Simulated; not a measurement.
Two isomers of C3H5ClO: A = `C=C(Cl)OC`, B = `C/C(O)=C/Cl`.

Calculated with an electronic-structure code (gas phase, PBE0-D4/def2-TZVP geometries, no zero-point term in ΔE). CCSD(T)/CBS is the MP2 limit (def2-TZVPP, def2-QZVPP) plus CCSD(T) − MP2 in def2-TZVPP, frozen cores. Functionals use def2-TZVPP. B3LYP here is the variant with VWN-RPA as its local correlation; programs differ in this. Each species was taken in one conformer, which may not be the lowest.

(1) Which isomer does CCSD(T)/CBS put lower? Give the gap. (An estimate is asked.)

(2) Give E(B) − E(A) in kJ/mol with PBE0-D4, B3LYP, B3LYP-D4, CCSD(T)/def2-TZVPP, ωB97M-V, HF/def2-TZVPP, B2PLYP. (Estimate.)

Largest T1 diagnostic: 0.012.

Results:

(1) Computed: B, by 75.5 kJ/mol.

(2) The calculation gave: PBE0-D4 -77.5, B3LYP -69.4, B3LYP-D4 -68.9, CCSD(T)/def2-TZVPP -72.7, ωB97M-V -73.7, HF/def2-TZVPP -68.2, B2PLYP -71.7. None reverses the order clearly.

In def2-TZVPP, CCSD(T) changes the Hartree–Fock value by −4.5 kJ/mol (the triples alone add +0.4 kJ/mol) and MP2 changes it by −8.5 kJ/mol. From PBE to PBE0 (25 % exact exchange), in def2-TZVPP and without D4, E(B) − E(A) moves by −3.6 kJ/mol.

Wall times of runs on species here (10 atoms): PBE0-D4/def2-TZVPP single point (2 runs), 1.9 to 2.1 s each; B97M-V/def2-TZVPP single point, 4.4 s; PBE0-D4/def2-TZVP relaxation (2 runs), 14 to 26 s each; PBE0-D4/def2-TZVP vibrational analysis, 89 s. They ran on 4 threads of Arm Neoverse V2 or Intel Xeon 6975P-C. The hosts were shared, and the program was a development build.
